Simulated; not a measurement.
# C3H4O2: ladder of methods at one geometry, by script

Aim: a ladder of methods at one geometry, for C3H4O2, run from a script.

Computed with an electronic-structure code through its Python package. The levels of theory stand in the script.

### 1 Starting point

Bond lengths: C1–C2 1.338 Å, C2–O3 1.378 Å, C2–C4 1.494 Å, C4–O5 1.225 Å, C1–H6 1.088 Å, C1–H7 1.083 Å, O3–H8 0.973 Å, C4–H9 1.103 Å. Angles: C1–C2–O3 122.6°, C1–C2–C4 119.7°, O3–C2–C4 117.7°, C2–C1–H6 120.8°, C2–C1–H7 122.4°, H6–C1–H7 116.8°, C2–O3–H8 108.2°, C2–C4–O5 123.9°, C2–C4–H9 114.3°, O5–C4–H9 121.8°.

The script holds or builds the structure itself.

### 2 The code

methods.py reads:

```python
"""One geometry of C3H4O2, method by method."""

from pathlib import Path

import dft
import numpy as np

GEOMETRY = """
C    -0.86680   -0.63030    0.51320
C    -0.04750    0.24720   -0.07850
O    -0.44950    1.51720   -0.43130
C     1.36320   -0.14290   -0.37820
O     1.83980   -1.24060   -0.11410
H    -0.51830   -1.62580    0.77920
H    -1.89690   -0.39420    0.75050
H    -1.38210    1.62210   -0.17530
H     1.95810    0.64730   -0.86570
"""


def main() -> None:
    geometry = dft.Crystal.molecule()
    for line in GEOMETRY.strip().splitlines():
        symbol, *xyz = line.split()
        geometry = geometry.atom(symbol, [float(v) for v in xyz])

    model = (
        geometry.calculation()
        .basis(gaussian="def2-SVP")
        .scf(lower_state_search="light")
    )

    print("functional    E (Ha)        dipole (D)   HOMO (eV)  LUMO (eV)")
    for name in ["cam_b3lyp", "pbe", "lc_wpbe", "pbe0"]:
        r = model.functional(name).forces().orbitals().run(threads=1, runs_dir="runs").report
        lines = Path(r["orbitals_path"]).read_text().splitlines()
        field_of = lambda key: [line.split("=")[1].strip() for line in lines if line.startswith(key)]
        orbitals = [(27.211386 * float(e), s, float(n)) for e, s, n in zip(field_of("Ene="), field_of("Spin="), field_of("Occup="))]
        homo = max(e for e, _, n in orbitals if n > 0.5)
        lumo = min(e for e, _, n in orbitals if n < 0.5)
        dipole = 4.803205 * np.linalg.norm(r["charge_distribution"]["dipole_moment_e_ang"])
        print(f"{name:10s} {r['free_energy_ev'] / 27.211386246:14.6f} {dipole:9.3f} {homo:11.3f} {lumo:10.3f}")


if __name__ == "__main__":
    main()
```

### 3 Launch

Launch:

```
> python methods.py
```

The program printed:

```text
functional    E (Ha)        dipole (D)   HOMO (eV)  LUMO (eV)
cam_b3lyp     -266.813901     3.000      -8.524     -0.614
pbe           -266.629462     3.021      -5.929     -2.808
lc_wpbe       -266.760049     2.944      -9.894      0.517
pbe0          -266.632650     3.060      -7.261     -1.865
```

Run time: 14 s. Hardware: 1 thread of Arm Neoverse V1, shared host; peak memory 0.25 GiB.

Lines on the test bed's own set-up are left out of the output.

### 4 The runs side by side

One row for each of the 4 runs:

| run | functional | energy (eV) | SCF cycles | CPU time (s) |
| --- | --- | --- | --- | --- |
| 1 | cam_b3lyp | -7260.3761 | 18 | 3.8 |
| 2 | pbe | -7255.3573 | 19 | 2.7 |
| 3 | lc_wpbe | -7258.9107 | 18 | 3.2 |
| 4 | pbe0 | -7255.4440 | 17 | 3.4 |

Totals under unlike functionals or potentials can't be compared directly.

The fields below are those of run 1.

### 5 Orbitals and fields

Orbitals, density, ELF and potential are computed afterwards from the orbital file.

Frontier orbitals at CAM-B3LYP/def2-SVP, with the share of their density that lies nearest to each atom:

| orbital | energy (eV) | lies on |
| --- | --- | --- |
| HOMO-1 | -9.16 | O5 69 %; H9 14 %; C2 9 % |
| HOMO | -8.52 | C1 36 %; O3 24 %; C2 21 % |
| LUMO | -0.61 | C4 29 %; O5 25 %; C1 18 % |

ELF in a plane through or near 9 of the atoms.

Ten even steps from '0' (0.00) to '9' (1.00):
```
0000000000000000000000000000
0000000000000000000000000000
0000000000000000000000000000
0000000000146520000000000000
0000000001599982002211000000
0000001102699982046754310000
0000167765699961189988631000
0000499998526730178559863000
0001699999343620167468863000
0000499998569846623765421000
0000012200153329932552000000
0000000023257646669999500000
0000003699865741069999940000
0000016899955562029999930000
0000004777678974004898500000
0000000121257763000221000000
0000000000012210000000000000
0000000000000000000000000000
0000000000000000000000000000
0000000000000000000000000000
```
The map spans 9.2 Å across and 8.9 Å up, centred on the molecule. Atoms in the plane (x, y in Å): C1 (-0.9, 0.8), C2 (-0.1, -0.3), O3 (-0.6, -1.5), C4 (1.4, -0.1), O5 (2.0, 1.0), H6 (-0.4, 1.8), H7 (-1.9, 0.8), H8 (-1.5, -1.5), H9 (2.0, -1.0).

On the surface of density 0.002 e/bohr³ the electrostatic potential runs from -1.49 V near O5 to 2.52 V near H8.

### 6 Summary of results

```
                                            quantity    value
                                       runs compared        4
HOMO-LUMO gap of the mean field (CAM-B3LYP/def2-SVP)  7.91 eV
```

In words: All 4 runs converged, in 17 to 19 cycles. Caveats:
- The geometry is a force-field or estimated start, not a minimum of this method, and the basis set is short of its limit. A lower total doesn't mark the better method: functionals have no common bound, and MP2 and coupled cluster aren't variational.
- Levels such as HOMO and LUMO are orbital energies: with these approximate functionals they aren't the ionisation energy and electron affinity, and their gap isn't the fundamental gap.
